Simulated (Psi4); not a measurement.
# H2S2: GAM/6-311G(d) (ZORA, density fitting), part 2 of 2

Psi4 1.11.

## Step 3: The triplet, same level

calc.inp reads:

```
memory 1600 mb

molecule mol {
  0 3
  S
  S 1 r2
  H 1 r3 2 a3
  H 2 r4 1 a4 3 d4

  r2 = 2.045302
  r3 = 1.339774
  a3 = 98.09434
  r4 = 1.339902
  a4 = 98.16985
  d4 = -95.97179
  symmetry c1
}

set {
  basis 6-311G*
  reference uks
  scf_type mem_df
  relativistic zora
}

energy_value, wavefunction = energy('gam', return_wfn=True)
oeprop(wavefunction, 'LOWDIN_CHARGES', 'QUADRUPOLE', 'WIBERG_LOWDIN_INDICES', 'MAYER_INDICES', 'MBIS_CHARGES', title='GAM')
print_variables()
```

The run is started by

```console
psi4 -i calc.inp -o calc.out -n 1
```

calc.out:

```text
Psi4 1.11 release

Relativistic analytic gradients are not implemented yet, re-routing to finite differences.

   => Loading Basis Set <=

    Name: 6-311G*
    Role: ORBITAL
    Keyword: BASIS

         ---------------------------------------------------------
                                   SCF
                              UKS Reference
                        1 Threads,   1525 MiB Core
         ---------------------------------------------------------

  ==> Geometry <==

    Molecular point group: c1
    Full point group: C1

    Geometry (in Angstrom), charge = 0, multiplicity = 3:

       Center              X                  Y                   Z               Mass
    ------------   -----------------  -----------------  -----------------  -----------------
         S           -0.020155127844    -0.018158625381    -1.022677985236    31.972071174400
         S           -0.020155127844    -0.018158625381     1.022624014764    31.972071174400
         H           -0.020155127844     1.308267972478    -1.211322761380     1.007825032230
         H            1.298950873819    -0.156145640621     1.213034911529     1.007825032230

  Running in c1 symmetry.

  Rotational constants: A =      4.94044  B =      0.23590  C =      0.23481 [cm^-1]
  Rotational constants: A = 148110.61698  B =   7072.11436  C =   7039.39385 [MHz]
  Nuclear repulsion =   85.558354230155686

  Charge       = 0
  Multiplicity = 3
  Electrons    = 34
  Nalpha       = 18
  Nbeta        = 16

  ==> Algorithm <==

  SCF Algorithm Type is MEM_DF.
  DIIS enabled.
  MOM disabled.
  Fractional occupation disabled.
  Guess Type is SAD.
  Energy threshold   = 1.00e-06
  Density threshold  = 1.00e-06
  Integral threshold = 1.00e-12

  ==> Primary Basis <==

  Basis Set: 6-311G*
    Blend: 6-311G*
    Number of shells: 30
    Number of basis functions: 58
    Number of Cartesian functions: 60
    Spherical Harmonics?: true
    Max angular momentum: 2

  ==> DFT Potential <==

   => LibXC <=

    Version 7.1.2

   => Composite Functional: GAM <=

   GAM GGA Minessota Exchange-Correlation Functional

    Deriv               =              1
    GGA                 =           TRUE
    Meta                =          FALSE

    Exchange Hybrid     =          FALSE
    MP2 Hybrid          =          FALSE

   => Exchange Functionals <=

    1.0000     XC_GGA_X_GAM

   => Correlation Functionals <=

    1.0000     XC_GGA_C_GAM

   => LibXC Density Thresholds  <==

    XC_GGA_C_GAM:  1.00E-14
    XC_GGA_X_GAM:  1.00E-14

   => Molecular Quadrature <=

    Radial Scheme          =       TREUTLER
    Pruning Scheme         =           NONE
    Nuclear Scheme         =       TREUTLER

    Blocking Scheme        =         OCTREE
    BS radius alpha        =              1
    Pruning alpha          =              1
    Radial Points          =             75
    Spherical Points       =            302
    Total Points           =          86764
    Total Blocks           =            710
    Max Points             =            256
    Max Functions          =             53
    Weights Tolerance      =       1.00E-15

   => Loading Basis Set <=

    Name: (6-311G* AUX)
    Role: JKFIT
    Keyword: DF_BASIS_SCF

  ==> Integral Setup <==

  DFHelper Memory: AOs need 0.009 GiB; user supplied 1.011 GiB.
  SCF_SUBTYPE=INCORE selected. In-core MEM_DF algorithm will be used.
  Using in-core AOs.

  ==> MemDFJK: Density-Fitted J/K Matrices <==

    J tasked:                   Yes
    K tasked:                    No
    wK tasked:                   No
    Memory [MiB]:              1035
    Algorithm:                 Core
    Schwarz Cutoff:           1E-12
    Mask sparsity (%):       3.9239
    Fitting Condition:        1E-10

   => Auxiliary Basis Set <=

  Basis Set: (6-311G* AUX)
    Blend: CC-PVTZ-JKFIT
    Number of shells: 94
    Number of basis functions: 302
    Number of Cartesian functions: 360
    Spherical Harmonics?: true
    Max angular momentum: 4

  Cached 100.0% of DFT collocation blocks in 0.106 [GiB].

 OEINTS: Using relativistic (ZORA) kinetic integrals.

        ____  ____  ___  ___
       /_  / / __ \/ _ \/ _ |
        / /_/ /_/ / , _/ __ |
       /___/\____/_/|_/_/ |_|
      ========================

  ==> ZORA Details <==
    Total number of grid points: 952464
    Total number of batches: 6253
    Using 1 thread(s)

  Minimum eigenvalue in the overlap matrix is 2.2160594234E-02.
  Reciprocal condition number of the overlap matrix is 5.0428619162E-03.
    Using symmetric orthogonalization.

  ==> Pre-Iterations <==

  SCF Guess: Superposition of Atomic Densities via on-the-fly atomic UHF (no occupation information).

   -------------------------
    Irrep   Nso     Nmo
   -------------------------
     A         58      58
   -------------------------
    Total      58      58
   -------------------------

  ==> Iterations <==

                           Total Energy        Delta E     RMS |[F,P]|

   @DF-UKS iter SAD:  -800.63457959066977   -8.00635e+02   0.00000e+00
   @DF-UKS iter   1:  -800.59345805300541    4.11215e-02   1.31892e-02 ADIIS/DIIS
   @DF-UKS iter   2:  -800.57445915931805    1.89989e-02   1.01493e-02 ADIIS/DIIS
   @DF-UKS iter   3:  -800.68925880948916   -1.14800e-01   2.45672e-03 ADIIS/DIIS
   @DF-UKS iter   4:  -800.67627581117438    1.29830e-02   3.05793e-03 ADIIS/DIIS
   @DF-UKS iter   5:  -800.69985930471262   -2.35835e-02   1.13615e-03 ADIIS/DIIS
   @DF-UKS iter   6:  -800.70344620985088   -3.58691e-03   2.55084e-04 ADIIS/DIIS
   @DF-UKS iter   7:  -800.70362689309002   -1.80683e-04   4.78841e-05 DIIS
   @DF-UKS iter   8:  -800.70362854641030   -1.65332e-06   4.23558e-05 DIIS
   @DF-UKS iter   9:  -800.70363283621168   -4.28980e-06   1.39604e-05 DIIS
   @DF-UKS iter  10:  -800.70363321351113   -3.77299e-07   7.33228e-06 DIIS
   @DF-UKS iter  11:  -800.70363335428783   -1.40777e-07   1.90226e-06 DIIS
   @DF-UKS iter  12:  -800.70363336365870   -9.37086e-09   4.48806e-07 DIIS
  Energy and wave function converged.

  ==> Post-Iterations <==

   Electrons on quadrature grid:
      Nalpha   =   18.0000002577 ; deviation = 2.577e-07
      Nbeta    =   16.0000002261 ; deviation = 2.261e-07
      Ntotal   =   34.0000004838 ; deviation = 4.838e-07

   @Spin Contamination Metric:   8.276456377E-03
   @S^2 Expected:                2.000000000E+00
   @S^2 Observed:                2.008276456E+00
   @S   Expected:                1.000000000E+00
   @S   Observed:                1.000000000E+00

    Orbital Energies [Eh]
    ---------------------

    Alpha Occupied:

       1A    -88.425323     2A    -88.425285     3A     -7.849529
       4A     -7.849489     5A     -5.842272     6A     -5.842205
       7A     -5.839361     8A     -5.839205     9A     -5.836566
      10A     -5.836502    11A     -0.786226    12A     -0.653787
      13A     -0.449215    14A     -0.397036    15A     -0.354815
      16A     -0.272228    17A     -0.268004    18A     -0.094709

    Alpha Virtual:

      19A     -0.032178    20A     -0.020033    21A      0.105049
      22A      0.130489    23A      0.131057    24A      0.136034
      25A      0.174475    26A      0.175308    27A      0.188611
      28A      0.314992    29A      0.520908    30A      0.531550
      31A      0.538100    32A      0.547793    33A      0.619246
      34A      0.624756    35A      0.655813    36A      0.778456
      37A      0.783033    38A      0.844583    39A      0.859116
      40A      1.023407    41A      1.440375    42A      1.455718
      43A      1.558748    44A      1.572453    45A      1.607440
      46A      1.684490    47A      2.128272    48A      2.185576
      49A      7.354720    50A      7.447555    51A     16.775505
      52A     16.782804    53A     16.815847    54A     16.851200
      55A     16.854808    56A     16.946047    57A    184.335438
      58A    184.430950

    Beta Occupied:

       1A    -88.418808     2A    -88.418773     3A     -7.846624
       4A     -7.846586     5A     -5.836669     6A     -5.836618
       7A     -5.832293     8A     -5.832140     9A     -5.830403
      10A     -5.830324    11A     -0.746132    12A     -0.615245
      13A     -0.422374    14A     -0.373033    15A     -0.312843
      16A     -0.230245

    Beta Virtual:

      17A     -0.222200    18A     -0.073131    19A     -0.021524
      20A     -0.007088    21A      0.065219    22A      0.106126
      23A      0.123852    24A      0.130137    25A      0.153727
      26A      0.160751    27A      0.202920    28A      0.316961
      29A      0.554612    30A      0.557465    31A      0.584477
      32A      0.587318    33A      0.665341    34A      0.671322
      35A      0.707367    36A      0.832829    37A      0.837718
      38A      0.881513    39A      0.894095    40A      1.071944
      41A      1.467769    42A      1.477770    43A      1.575138
      44A      1.594042    45A      1.625979    46A      1.706218
      47A      2.127732    48A      2.184563    49A      7.366884
      50A      7.460208    51A     16.791338    52A     16.796568
      53A     16.830799    54A     16.861712    55A     16.867389
      56A     16.960895    57A    184.344591    58A    184.440116

    Final Occupation by Irrep:
              A
    DOCC [    16 ]
    SOCC [     2 ]
    NA   [    18 ]
    NB   [    16 ]

  @DF-UKS Final Energy:  -800.70363336365870

   => Energetics <=

    Nuclear Repulsion Energy =             85.5583542301556861
    One-Electron Energy =               -1276.1595840746012982
    Two-Electron Energy =                 442.2976590340526855
    DFT Exchange-Correlation Energy =     -52.4000625532656912
    Empirical Dispersion Energy =           0.0000000000000000
    VV10 Nonlocal Energy =                  0.0000000000000000
    Total Energy =                       -800.7036333636586960

  UHF NO Occupations:
  HONO-2 :   16  A 1.9979801
  HONO-1 :   17  A 1.0000000
  HONO-0 :   18  A 1.0000000
  LUNO+0 :   19  A 0.0020199
  LUNO+1 :   20  A 0.0008223
  LUNO+2 :   21  A 0.0004909
  LUNO+3 :   22  A 0.0003775

Computation Completed

Properties will be evaluated at   0.000000,   0.000000,   0.000000 [a0]

Properties computed using the SCF density matrix

 Multipole Moments:

 ------------------------------------------------------------------------------------
     Multipole            Electronic (a.u.)      Nuclear  (a.u.)        Total (a.u.)
 ------------------------------------------------------------------------------------

 L = 1.  Multiply by 2.5417464519 to convert [e a0] to [Debye]
 Dipole X            :         -0.8331073            1.1977682            0.3646609
 Dipole Y            :         -0.7509862            1.0791211            0.3281350
 Dipole Z            :         -0.0010066            0.0016037            0.0005971
 Magnitude           :                                                    0.4905614

 ------------------------------------------------------------------------------------

	total time  =          4 seconds =       0.07 minutes

Properties will be evaluated at   0.000000,   0.000000,   0.000000 [a0]

Properties computed using the GAM density matrix

 Multipole Moments:

 ------------------------------------------------------------------------------------
     Multipole            Electronic (a.u.)      Nuclear  (a.u.)        Total (a.u.)
 ------------------------------------------------------------------------------------

 L = 1.  Multiply by 2.5417464519 to convert [e a0] to [Debye]
 Dipole X            :         -0.8331073            1.1977682            0.3646609
 Dipole Y            :         -0.7509862            1.0791211            0.3281350
 Dipole Z            :         -0.0010066            0.0016037            0.0005971
 Magnitude           :                                                    0.4905614

 L = 2.  Multiply by 1.3450342976 to convert [e a0^2] to [Debye ang]
 Quadrupole XX       :        -25.4460074            6.0732347          -19.3727727
 Quadrupole XY       :          0.8364450           -0.7766429            0.0598021
 Quadrupole XZ       :         -4.1602101            5.7140770            1.5538669
 Quadrupole YY       :        -25.6201499            6.2368579          -19.3832919
 Quadrupole YZ       :          4.6128004           -6.3355304           -1.7227300
 Quadrupole ZZ       :       -155.4365494          130.0040392          -25.4325103
 Traceless XX        :         43.3882282          -41.3648092            2.0234190
 Traceless YY        :         43.2140857          -41.2011860            2.0128997
 Traceless ZZ        :        -86.6023139           82.5659952           -4.0363186

 ------------------------------------------------------------------------------------
  Lowdin Charges: (a.u.)
   Center  Symbol    Alpha    Beta     Spin     Total
       1     S     8.53435  7.53579  0.99856 -0.07013
       2     S     8.53432  7.53566  0.99866 -0.06998
       3     H     0.46568  0.46428  0.00140  0.07004
       4     H     0.46565  0.46428  0.00138  0.07007

  Total alpha = 18.00000, Total beta = 16.00000, Total charge =  0.00000
  ==> Computing MBIS Charges <==

  Electron Count from Grid (Expected Number): 34.00000 (34.00000)
  Difference:  0.00000

  MBIS Charges: (a.u.)
   Center  Symbol  Z      Pop.       Charge
      1       S   16   16.223663   -0.223663
      2       S   16   16.223573   -0.223573
      3       H    1    0.776326    0.223674
      4       H    1    0.776438    0.223562

  MBIS Dipoles: [e a0]
   Center  Symbol  Z        X           Y           Z
      1       S   16   -0.136520   -0.106556    0.361224
      2       S   16   -0.119797   -0.125050   -0.361349
      3       H    1    0.010138    0.052783    0.002837
      4       H    1    0.053556    0.004596   -0.002779

  MBIS Quadrupoles: [e a0^2]
   Center  Symbol  Z      XX        XY        XZ        YY        YZ        ZZ
      1       S   16   -10.2141    0.1162    0.0520   -9.9551   -0.1135   -11.2268
      2       S   16   -9.9347    0.0870    0.1085   -10.2353   -0.0639   -11.2272
      3       H    1   -0.4165    0.0010   -0.0022   -0.4360    0.0070   -0.4181
      4       H    1   -0.4358    0.0030   -0.0068   -0.4172    0.0029   -0.4184

  MBIS Octupoles: [e a0^3]
   Center  Symbol  Z      XXX       XXY       XXZ       XYY       XYZ       XZZ       YYY       YYZ       YZZ       ZZZ
      1       S   16   -0.7368    0.0000    1.5169   -0.0832   -0.1971   -0.4713   -1.7313    1.2018   -0.0018    2.8747
      2       S   16   -1.7261    0.0896   -1.1677   -0.0763    0.1606   -0.0485   -0.7285   -1.5547   -0.4698   -2.8752
      3       H    1    0.0176    0.0255    0.0151    0.0048   -0.0009    0.0028    0.0425    0.0150    0.0291    0.0377
      4       H    1    0.0442    0.0057   -0.0148    0.0258    0.0009    0.0292    0.0096   -0.0153   -0.0003   -0.0378

  MBIS Radial Moments:
   Center  Symbol  Z      [a0^2]      [a0^3]      [a0^4]
      1       S   16   31.395989   86.359406   296.114878
      2       S   16   31.397193   86.368139   296.167460
      3       H    1    1.270591    2.315296    5.096750
      4       H    1    1.271373    2.317365    5.102796

  MBIS Valence Widths: [a0]
   Center  Symbol  Z     Width
      1       S   16    0.587813
      2       S   16    0.587828
      3       H    1    0.373022
      4       H    1    0.373103

  MBIS Valence Charges: (a.u.)
   Center  Symbol  Z     Charge
      1       S   16   -7.373869
      2       S   16   -7.373641
      3       H    1   -0.776326
      4       H    1   -0.776438

  Mayer Bond Indices:

  Total Bond Index:
  Irrep: 1 Size: 4 x 4

                 1                   2                   3                   4

    1     0.00000000000000     0.93998216691728     0.89640553960780    -0.02481826389429
    2     0.93998216691728     0.00000000000000    -0.02489014050098     0.89653252310337
    3     0.89640553960780    -0.02489014050098     0.00000000000000     0.00137590318498
    4    -0.02481826389429     0.89653252310337     0.00137590318498     0.00000000000000

  Alpha Contribution:
  Irrep: 1 Size: 4 x 4

                 1                   2                   3                   4

    1     0.00000000000000     0.01408579334213     0.44239291083428    -0.02527626073779
    2     0.01408579334213     0.00000000000000    -0.02537786494684     0.44251021217302
    3     0.44239291083428    -0.02537786494684     0.00000000000000    -0.00070514657927
    4    -0.02527626073779     0.44251021217302    -0.00070514657927     0.00000000000000

  Beta Contribution:
  Irrep: 1 Size: 4 x 4

                 1                   2                   3                   4

    1     0.00000000000000     0.92589637357515     0.45401262877352     0.00045799684351
    2     0.92589637357515     0.00000000000000     0.00048772444586     0.45402231093035
    3     0.45401262877352     0.00048772444586     0.00000000000000     0.00208104976424
    4     0.00045799684351     0.45402231093035     0.00208104976424     0.00000000000000

  Atomic Valences:

 #  #
 Irrep: 1
      1:    1.811569442630795
      2:    1.811624549519674
      3:    0.872891302291802
      4:    0.873090162394065

  Wiberg Bond Indices using Orthogonal Lowdin Orbitals:

  Total Bond Index:
  Irrep: 1 Size: 4 x 4

                 1                   2                   3                   4

    1     0.00000000000000     1.51290919218818     1.00539573527414     0.05118666855170
    2     1.51290919218818     0.00000000000000     0.05122143869778     1.00539343368757
    3     1.00539573527414     0.05122143869778     0.00000000000000     0.00267154890537
    4     0.05118666855170     1.00539343368757     0.00267154890537     0.00000000000000

  Alpha Contribution:
  Irrep: 1 Size: 4 x 4

                 1                   2                   3                   4

    1     0.00000000000000     0.39850282439340     0.49929900573296     0.03418654479316
    2     0.39850282439340     0.00000000000000     0.03417286802743     0.49928232834083
    3     0.49929900573296     0.03417286802743     0.00000000000000     0.00030399631383
    4     0.03418654479316     0.49928232834083     0.00030399631383     0.00000000000000

  Beta Contribution:
  Irrep: 1 Size: 4 x 4

                 1                   2                   3                   4

    1     0.00000000000000     1.11440636779478     0.50609672954118     0.01700012375853
    2     1.11440636779478     0.00000000000000     0.01704857067035     0.50611110534675
    3     0.50609672954118     0.01704857067035     0.00000000000000     0.00236755259154
    4     0.01700012375853     0.50611110534675     0.00236755259154     0.00000000000000

  Atomic Valences:

 #  #
 Irrep: 1
      1:    2.569491596014019
      2:    2.569524064573536
      3:    1.059288722877294
      4:    1.059251651144643

  Variable Map:
  ----------------------------------------------------------------------------
  "CURRENT ENERGY"              =>    -800.703633363659
  "CURRENT REFERENCE ENERGY"    =>    -800.703633363659
  "DD SOLVATION ENERGY"         =>       0.000000000000
  "DFT FUNCTIONAL TOTAL ENERGY" =>    -800.703633363659
  "DFT TOTAL ENERGY"            =>    -800.703633363659
  "DFT VV10 ENERGY"             =>       0.000000000000
  "DFT XC ENERGY"               =>     -52.400062553266
  "GRID ELECTRONS ALPHA"        =>      18.000000257698
  "GRID ELECTRONS BETA"         =>      16.000000226122
  "GRID ELECTRONS TOTAL"        =>      34.000000483820
  "NUCLEAR REPULSION ENERGY"    =>      85.558354230156
  "ONE-ELECTRON ENERGY"         =>   -1276.159584074601
  "PCM POLARIZATION ENERGY"     =>       0.000000000000
  "PE ENERGY"                   =>       0.000000000000
  "SCF ITERATION ENERGY"        =>    -800.703633363659
  "SCF ITERATIONS"              =>      12.000000000000
  "SCF TOTAL ENERGY"            =>    -800.703633363659
  "TWO-ELECTRON ENERGY"         =>     442.297659034053
  "XC GRID RADIAL POINTS"       =>      75.000000000000
  "XC GRID SPHERICAL POINTS"    =>     302.000000000000
  "XC GRID TOTAL POINTS"        =>   86764.000000000000

  Array Variable Map:
  ----------------------------------------------------------------------------
  "CURRENT DIPOLE"              =>       0.364660916125 ... 0.000597096254 1 by 3
  "GAM DIPOLE"                  =>       0.364660916125 ... 0.000597096254 1 by 3
  "GAM QUADRUPOLE"              =>     -19.372772669978 ... -25.432510257929 1 by 6
  "SCF DIPOLE"                  =>       0.364660916125 ... 0.000597096254 1 by 3
  "SCF TOTAL ENERGIES"          =>    -800.634579590670 ... -800.703633363659 1 by 13

    Psi4 run time: 0:00:05.94
```

Wall time 6.9 s (1 thread of Intel Xeon 6975P-C (Granite Rapids), shared host); peak memory 0.43 GiB.

Atomic charges (e):

| atom | Löwdin | MBIS |
| --- | --- | --- |
| S1 | -0.070 | -0.224 |
| S2 | -0.070 | -0.224 |
| H3 | +0.070 | +0.224 |
| H4 | +0.070 | +0.224 |

## Step 4: Outcome

The summary covers parts 1 to 2.

Level: GAM/6-311G* (ZORA, density fitting).

| quantity | value |
| --- | --- |
| singlet: total energy | -800.84815 Eh |
| singlet: dipole moment | 1.54 D |
| singlet: HOMO energy | -6.25 eV |
| singlet: LUMO energy | -1.93 eV |
| singlet: HOMO–LUMO gap | 4.32 eV |
| triplet: total energy | -800.70363 Eh |
| triplet: dipole moment | 1.25 D |
| triplet: HOMO energy (highest over α and β) | -2.58 eV |
| triplet: ⟨S²⟩ | 2.008 |
| vertical energy of the triplet above the singlet | 3.932 eV |

At this shape the triplet lies 3.93 eV (379 kJ/mol) above the singlet.
